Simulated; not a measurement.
The input, for the program:

```yaml
crystal:
  periodic: [false, false, false]
  atoms:
    - {symbol: Ga, position_ang: [-0.189601, 0.000000, 0.107302]}
    - {symbol: Li, position_ang: [1.744788, 0.000000, -1.222167]}
    - {symbol: H, position_ang: [1.100239, 0.000000, 0.993784]}
basis:
  gaussian: {orbitals: cc-pVDZ}
magnetization: {spin_polarized: false, initial_magnetization: 3}
correlation: {method: ccsdt_q, electrons: outside_noble_gas}
```

```sh
$ dft run in.yaml --threads 1 --pin off --events-out ev --progress --plain --max-ram 2393MiB
```

The program prints:

```
887 factors; integrals over basis functions are off by at most 1.9e-7 eV
mean field evaluation 1: about -52548.6092 eV, gradient 5.6e0 eV
mean field evaluation 2: about -52548.6222 eV, gradient 5.6e0 eV
mean field evaluation 4: about -52549.5265 eV, gradient 1.7e0 eV
mean field evaluation 8: about -52549.6496 eV, gradient 2.8e-3 eV
mean field evaluation 16: about -52549.5027 eV, gradient 1.6e0 eV
mean field evaluation 32: about -52548.3192 eV, gradient 2.2e-2 eV
mean field evaluation 64: about -52546.8974 eV, gradient 1.9e-1 eV
mean field -52549.64958900 eV, -1931.1640029640 hartree, gradient 3.4e-6 eV, S^2 3.750000; 5 other end points of the search recorded, 0 dependent functions left out
determinant -52549.64958900 eV, -1931.1640029640 hartree, with singles and doubles -52551.28319637 eV, -1931.2240369275 hartree
determinant -52548.31920394 eV, -1931.1151122146 hartree, with singles and doubles -52549.78983836 eV, -1931.1691570330 hartree
determinant -52547.48226446 eV, -1931.0843552563 hartree, with singles and doubles -52549.16210621 eV, -1931.1460883018 hartree
determinant -52546.89660327 eV, -1931.0628326042 hartree, with singles and doubles -52548.46199332 eV, -1931.1203596275 hartree
determinant -52549.64958900 eV, -1931.1640029640 hartree, with singles and doubles -52551.29646134 eV, -1931.2245244060 hartree
determinant -52548.31920394 eV, -1931.1151122146 hartree, with singles and doubles -52549.80231698 eV, -1931.1696156136 hartree
determinant -52547.48226446 eV, -1931.0843552563 hartree, with singles and doubles -52549.16550760 eV, -1931.1462133007 hartree
15 core orbitals not correlated: weight in the atoms' cores, before any rotation towards them, 0.999 or more for the frozen orbitals, at most 0.001 for the correlated occupied ones
reference -52549.64958900 eV, -1931.1640029640 hartree; 4, 1 occupied and 27, 30 virtual orbitals, 887 factors
second order -1.21334104 eV of doubles, -0.01268397 eV of singles
cycle   1  -1.50529467 eV  change   -2.8e-1 eV  update   5.5e-2
cycle   2  -1.67695099 eV  change   -1.7e-1 eV  update   2.9e-2
cycle   3  -1.69846206 eV  change   -2.2e-2 eV  update   1.3e-2
cycle   4  -1.70666178 eV  change   -8.2e-3 eV  update   6.4e-3
cycle   5  -1.70550817 eV  change    1.2e-3 eV  update   2.5e-3
cycle   6  -1.70550245 eV  change    5.7e-6 eV  update   9.7e-4
cycle   7  -1.70605609 eV  change   -5.5e-4 eV  update   4.4e-4
cycle   8  -1.70619647 eV  change   -1.4e-4 eV  update   2.0e-4
cycle   9  -1.70606752 eV  change    1.3e-4 eV  update   9.7e-5
cycle  10  -1.70604208 eV  change    2.5e-5 eV  update   4.1e-5
cycle  11  -1.70606044 eV  change   -1.8e-5 eV  update   1.7e-5
cycle  12  -1.70606212 eV  change   -1.7e-6 eV  update   8.5e-6
cycle  13  -1.70606443 eV  change   -2.3e-6 eV  update   3.5e-6
cycle  14  -1.70606153 eV  change    2.9e-6 eV  update   1.6e-6
cycle  15  -1.70606023 eV  change    1.3e-6 eV  update   8.3e-7
cycle  16  -1.70606010 eV  change    1.3e-7 eV  update   4.2e-7
perturbative correction -0.00087599 eV, -0.0000321920 hartree
Total energy: -52551.35652509 eV, -1931.2267317083 hartree
```

For the same geometry and basis full CI lies 1.0 meV higher.

Ran on 1 thread of Intel Xeon, shared host: 6.5 s wall, 0.16 GiB peak host memory.
